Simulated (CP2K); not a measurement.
# CH2AlN (SMILES N#[C][AlH2]) at PM3

What is the energy change on altering one bond length of CH2AlN at PM3? 

Program for the calculation: CP2K 2026.2.

5 further runs of the same task are left out: 4 that didn't finish, 1 set aside as unsound or not needed. Runs told in other sessions of the task aren't counted.

## 1. The molecule

The species is CH2AlN (5 atoms), meant as a singlet with charge 0. SMILES: `N#[C][AlH2]`. Geometry: relaxed at PBE0-D4/def2-TZVP.

Bond lengths: N1–C2 1.154 Å, C2–Al3 1.938 Å, Al3–H4 1.573 Å, Al3–H5 1.572 Å. Angles: N1–C2–Al3 179.9°, C2–Al3–H4 116.9°, C2–Al3–H5 117.0°, H4–Al3–H5 126.1°.

## 2. A single-point energy at PM3

The input, molecule.pdb:

```
HETATM    1 N    MOL A   1       1.382  -1.346   1.394  1.00  0.00           N
HETATM    2 C    MOL A   1       0.714  -0.698   0.712  1.00  0.00           C
HETATM    3 Al   MOL A   1      -0.407   0.390  -0.435  1.00  0.00          AL
HETATM    4 H    MOL A   1      -1.630  -0.323  -1.120  1.00  0.00           H
HETATM    5 H    MOL A   1      -0.010   1.903  -0.593  1.00  0.00           H
END
```

The input, mol.inp:

```
&GLOBAL
 PROJECT mol
 RUN_TYPE ENERGY
 PRINT_LEVEL MEDIUM
&END GLOBAL

&FORCE_EVAL
 METHOD QS
 &DFT
  # Quickstep
  &QS
   METHOD PM3
   EPS_DEFAULT 1.0E-10
   &SE
    &COULOMB
     CUTOFF [angstrom] 50
     RC_RANGE [angstrom] 0
    &END COULOMB
    &EXCHANGE
     CUTOFF [angstrom] 50
     RC_RANGE [angstrom] 0
    &END EXCHANGE
   &END SE
  &END QS
  &POISSON
   PERIODIC NONE
   POISSON_SOLVER ANALYTIC
  &END POISSON
  &SCF
   SCF_GUESS ATOMIC
   EPS_SCF 1.0E-07
   MAX_SCF 30
   &OT
    MINIMIZER DIIS
    PRECONDITIONER FULL_ALL
   &END OT
   &OUTER_SCF
    EPS_SCF 1.0E-07
    MAX_SCF 5
   &END OUTER_SCF
  &END SCF
  # extra output
  &PRINT
   &MOMENTS
    PERIODIC F
    REFERENCE COM
    MAX_MOMENT 1
   &END MOMENTS
   &MO_CUBES
    NLUMO 3
    NHOMO -1
    WRITE_CUBE F
   &END MO_CUBES
   &HIRSHFELD OFF
   &END HIRSHFELD
  &END PRINT
 &END DFT
 &SUBSYS
  # box in angstrom
  &CELL
   ABC 19 19.2 18.5
   PERIODIC NONE
  &END CELL
  &TOPOLOGY
   COORD_FILE_NAME molecule.pdb
   COORD_FILE_FORMAT PDB
   CONN_FILE_FORMAT OFF
   &CENTER_COORDINATES
   &END CENTER_COORDINATES
  &END TOPOLOGY
 &END SUBSYS
&END FORCE_EVAL
```

Started as:

```bash
OMP_NUM_THREADS=1 cp2k.psmp mol.inp > mol.out
```

The program printed:

```text
CP2K| version string:                                       CP2K version 2026.2
[...]
 GLOBAL| Method name                                                        CP2K
[...]
 GLOBAL| Run type                                                         ENERGY
[...]
                             - Atoms:                                          5
[...]
                             - Spherical basis functions:                     14
[...]
 Number of electrons:                                                         14
[...]
     1 OT DIIS     0.15E+00    0.0     0.35127933       -10.9219356055 -1.09E+01
[...]
     7 OT DIIS     0.15E+00    0.0     0.00000007       -13.1570469019 -1.04E-12
  *** SCF run converged in     7 steps ***
  Core-core repulsion energy [eV]:                            424.61696749238649
  Core Hamiltonian energy [eV]:                              -549.44194125725835
  Two-electron integral energy [eV]:                         -466.39295980289603
  Electronic energy [eV]:                                    -782.63842115870636
  Total energy [eV]:                                         -358.02145366631981
  Atomic reference energy [eV]:                               362.13145721018054
  Heat of formation [kcal/mol]:                                94.77894082179185
[...]
 SE_DIPOLE| Moment [Debye]          1.92891764      -1.87280003       1.97507066
 SE_DIPOLE| Derivative [a.u.]       0.00000000       0.00000000       0.00000000
 *** WARNING in qs_scf_post_se.F:140 :: Printing of MO cube files not ***
 *** implemented for Semi-Empirical method.                           ***
 ENERGY| Total FORCE_EVAL ( QS ) energy [hartree]            -13.157046901900152
[...]
```

Run time: 0.94 s. Hardware: 1 thread of Intel Xeon 6975P-C (Granite Rapids), shared host; peak memory 0.19 GiB.

## 3. The distorted shape at the same level

The input, molecule.pdb:

```
HETATM    1 N    MOL A   1       2.728  -2.652   2.770  1.00  0.00           N
HETATM    2 C    MOL A   1       2.060  -2.004   2.087  1.00  0.00           C
HETATM    3 Al   MOL A   1      -0.407   0.390  -0.435  1.00  0.00          AL
HETATM    4 H    MOL A   1      -1.630  -0.323  -1.120  1.00  0.00           H
HETATM    5 H    MOL A   1      -0.010   1.903  -0.593  1.00  0.00           H
END
```

The input, job.inp:

```
&FORCE_EVAL
  METHOD QS
  &DFT
    &QS
      METHOD PM3
      EPS_DEFAULT 1.0E-10
      &SE
        &COULOMB
          CUTOFF [angstrom] 50
          RC_RANGE [angstrom] 0
        &END
        &EXCHANGE
          CUTOFF [angstrom] 50
          RC_RANGE [angstrom] 0
        &END
      &END
    &END
    # isolated system
    &POISSON
      PERIODIC NONE
      POISSON_SOLVER ANALYTIC
    &END
    &SCF
      SCF_GUESS ATOMIC
      EPS_SCF 1.0E-07
      MAX_SCF 30
      &OT
        MINIMIZER DIIS
        PRECONDITIONER FULL_ALL
      &END
      &OUTER_SCF
        EPS_SCF 1.0E-07
        MAX_SCF 5
      &END
    &END
    # extra output
    &PRINT
      &MOMENTS
        PERIODIC F
        REFERENCE COM
        MAX_MOMENT 1
      &END
      &MO_CUBES
        NLUMO 3
        NHOMO -1
        WRITE_CUBE F
      &END
      &HIRSHFELD OFF
      &END
    &END
  &END
  &SUBSYS
    &CELL
      ABC 20.4 20.6 19.9
      PERIODIC NONE
    &END
    &TOPOLOGY
      COORD_FILE_NAME molecule.pdb
      COORD_FILE_FORMAT PDB
      CONN_FILE_FORMAT OFF
      &CENTER_COORDINATES
      &END
    &END
  &END
&END

&GLOBAL
  PROJECT_NAME job
  RUN_TYPE ENERGY
  PRINT_LEVEL MEDIUM
&END
```

Started as:

```bash
OMP_NUM_THREADS=1 cp2k.psmp job.inp > job.out
```

The program printed:

```text
CP2K| version string:                                       CP2K version 2026.2
[...]
 GLOBAL| Method name                                                        CP2K
[...]
 GLOBAL| Run type                                                         ENERGY
[...]
                             - Atoms:                                          5
[...]
                             - Spherical basis functions:                     14
[...]
 Number of electrons:                                                         14
[...]
     1 OT DIIS     0.15E+00    0.0     0.35018076       -10.8541325649 -1.09E+01
[...]
    16 OT DIIS     0.15E+00    0.0     0.00000007       -12.9447274095 -1.57E-12
  *** SCF run converged in    16 steps ***
  Core-core repulsion energy [eV]:                            347.37149450827184
  Core Hamiltonian energy [eV]:                              -552.21741659630550
  Two-electron integral energy [eV]:                         -294.79604873891805
  Electronic energy [eV]:                                    -699.61544096576461
  Total energy [eV]:                                         -352.24394645749271
  Atomic reference energy [eV]:                               362.13145721018054
  Heat of formation [kcal/mol]:                               228.01143271607694
[...]
 SE_DIPOLE| Moment [Debye]          8.85495356      -8.59364107       9.05406647
 SE_DIPOLE| Derivative [a.u.]       0.00000000       0.00000000       0.00000000
 *** WARNING in qs_scf_post_se.F:140 :: Printing of MO cube files not ***
 *** implemented for Semi-Empirical method.                           ***
 ENERGY| Total FORCE_EVAL ( QS ) energy [hartree]            -12.944727409467021
[...]
```

It took 1 s on 1 thread of Intel Xeon 6975P-C (Granite Rapids), shared host; peak memory 0.19 GiB.

## 4. Results

At PM3:

| quantity | value |
| --- | --- |
| first shape: total energy | -13.15705 Eh |
| first shape: dipole moment | 3.34 D |
| first shape: heat of formation | 94.8 kcal/mol |
| distorted shape: total energy | -12.94473 Eh |
| distorted shape: dipole moment | 15.30 D |
| distorted shape: heat of formation | 228.0 kcal/mol |
| energy change with the C2–Al3 bond stretched from 1.938 to 4.264 Å | 5.778 eV |

What this shows: With the C2–Al3 bond stretched from 1.938 to 4.264 Å the energy rises by 5.78 eV (133 kcal/mol). The first shape isn't relaxed at this level, so the change isn't measured from a minimum. A restricted reference can't describe the breaking bond well at this length.
